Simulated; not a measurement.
Input (r2SCAN0/def2-TZVPD):

Input:
```yaml
crystal:
  periodic: [false, false, false]
  atoms:
    - {symbol: C, position_ang: [-0.00606224, -0.08532816, -1.27779952]}
    - {symbol: C, position_ang: [-0.01196846, 0.00039183, -0.00961282]}
    - {symbol: H, position_ang: [0.06598111, 0.81576917, -1.88655018]}
    - {symbol: H, position_ang: [-0.09649583, -1.05817381, -1.76064226]}
    - {symbol: O, position_ang: [0.10755480, 0.07163896, 1.20502751]}
    - {symbol: H, position_ang: [-0.72173954, 0.17891092, 1.73144643]}
basis:
  gaussian:
    orbitals: def2-TZVPD
hamiltonian:
  xc: {name: r2SCAN0}
total_charge: 1
output: {forces: true}
```

Output:

```
Functional definition: r2SCAN0
integrals: 0.04 GiB planned
685 factors; their error is unknown
mean field: 0.46 GiB planned
mean field evaluation 1: about -4150.3172 eV, gradient 6.8e1 eV
mean field evaluation 2: about -4149.7706 eV, gradient 7.1e1 eV
mean field evaluation 4: about -4158.2406 eV, gradient 2.2e0 eV
mean field evaluation 8: about -4158.2566 eV, gradient 1.9e-1 eV
mean field evaluation 16: about -4158.2603 eV, gradient 3.5e-5 eV
mean field -4158.26025361 eV, -152.8132457503 hartree, gradient 1.1e-5 eV, S^2 0.000000; 0 other end points of the search recorded, 0 dependent functions left out
the calculation of the forces begins
reference -4158.26026228 eV, -152.8132460689 hartree; 11, 11 occupied and 130, 130 virtual orbitals, 685 factors
Total energy: -4158.26026228 eV, -152.8132460689 hartree
Atom 0 at    -0.006062    -0.085328    -1.277800 Å, force    -0.006319     0.018957     0.273994 eV/Å
Atom 1 at    -0.011968     0.000392    -0.009613 Å, force     0.040693     0.009240     0.190040 eV/Å
Atom 2 at     0.065981     0.815769    -1.886550 Å, force    -0.008482    -0.076157     0.110334 eV/Å
Atom 3 at    -0.096496    -1.058174    -1.760642 Å, force     0.005963     0.090450     0.099140 eV/Å
Atom 4 at     0.107555     0.071639     1.205028 Å, force    -0.297719    -0.003768    -0.440272 eV/Å
Atom 5 at    -0.721740     0.178911     1.731446 Å, force     0.265865    -0.038722    -0.233235 eV/Å
Dipole moment:    -0.332897     0.027250    -0.024006 e Å
```
